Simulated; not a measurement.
Bonds to the group Y in adamantane-like cage (HSi)3(YSi)O6. Gas-phase values, no solvent. Each species was relaxed from one start; no search for lower structures was made at this level. Strings in code marks are SMILES.

Quantity: electronic energy of homolysis of the metal–ligand bond (relaxed doublet parts, no counterpoise, zero-point or spin–orbit term), in kcal/mol. In def2-SVP and cc-pVDZ the basis set superposition error makes bonds too strong.

Fragment left after the loss: adamantane-like cage (HSi)3(Si)O6, radical (neutral, multiplicity 2). Bound species: n-butyl: adamantane-like cage (HSi)3(n-butylSi)O6 (neutral, multiplicity 1), with this geometry (Å):

```xyz
26

Si    -0.0003    -0.6759    -0.5482
Si    -0.0796    -2.5327    -2.7353
Si    -2.1142    -0.5414    -2.4884
Si    -2.0166    -2.7197    -0.6428
O      0.8288    -1.6006    -1.6836
O     -1.0724     0.2578    -1.4529
O     -0.9811    -1.7756     0.2696
O     -2.9436    -1.6422    -1.5329
O     -1.0433    -3.5013    -1.7630
O     -1.1343    -1.4671    -3.4865
H      0.7349    -3.2983    -3.6816
H     -3.0011     0.3582    -3.2295
H     -2.8223    -3.6423     0.1603
C      1.0667     0.3198     0.5692
C      0.2598     1.1005     1.6219
C      1.1220     1.9144     2.5942
C      1.9141     3.0454     1.9388
H      1.7830    -0.3661     1.0552
H      1.6646     0.9969    -0.0638
H     -0.4481     1.7754     1.1089
H     -0.3594     0.3908     2.1956
H      0.4637     2.3366     3.3730
H      1.8143     1.2318     3.1196
H      2.4736     3.6273     2.6879
H      2.6463     2.6660     1.2081
H      1.2448     3.7418     1.4062
```

Question: Estimate the electronic energy of homolysis of the metal–ligand bond (relaxed doublet parts, no counterpoise, zero-point or spin–orbit term) that PBE-D3(BJ)/def2-SVP // B3LYP-D3(BJ)/def2-SVP returns for this input.

Answer: 99.1 kcal/mol.
